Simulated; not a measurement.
**Na2AlH (SMILES [Na][AlH][Na]): the energy over two coordinates**

The runs use an electronic-structure code, Gaussian basis; single points in def2-TZVPP.

Levels: PBE-D4, r2SCAN-D4, PBE0-D4, Hartree-Fock, MP2, CCSD, CCSD(T).

Cores are frozen in the correlated methods. The outer core shell of Li, Na, Mg and K is correlated.

**1. The starting structure**

SMILES `[Na][AlH][Na]`, 4 atoms, charge 0, spin multiplicity 1.

Atoms are counted from 1 here; the program's logs count them from 0.

Bond lengths: Na1–Al2 2.808 Å, Al2–Na3 2.808 Å, Al2–H4 1.664 Å. Angles: Na1–Al2–Na3 174.9°, Na1–Al2–H4 92.5°, Na3–Al2–H4 92.6°.

As a file:

```xyz
4

Na   -2.5008    0.9047   -1.0112
Al   -0.1749   -0.3078   -0.0094
Na    2.0296   -1.7359    0.9834
H     0.6461    1.1390    0.0371
```

**2. Finding the minimum**

File relax/in.yaml:

```yaml
crystal:
  periodic: [false, false, false]
  atoms:
    - {symbol: Na, position_ang: [-2.500760, 0.904690, -1.011190]}
    - {symbol: Al, position_ang: [-0.174920, -0.307810, -0.009370]}
    - {symbol: Na, position_ang: [2.029600, -1.735880, 0.983440]}
    - {symbol: H, position_ang: [0.646090, 1.138990, 0.037120]}
basis:
  gaussian: {orbitals: def2-TZVP}
hamiltonian: {xc: pbe0, dispersion: d4}
relax: {f_tol: 0.005, max_steps: 200}
```

The run is started by

```console
> dft run in.yaml --threads 2 --pin off --events-out ev --progress --plain --max-ram 4352MiB
```

What time and memory should one allow on 2 threads of Intel Xeon 6975P-C, shared host?

About 11 s, with a peak of 0.22 GiB.
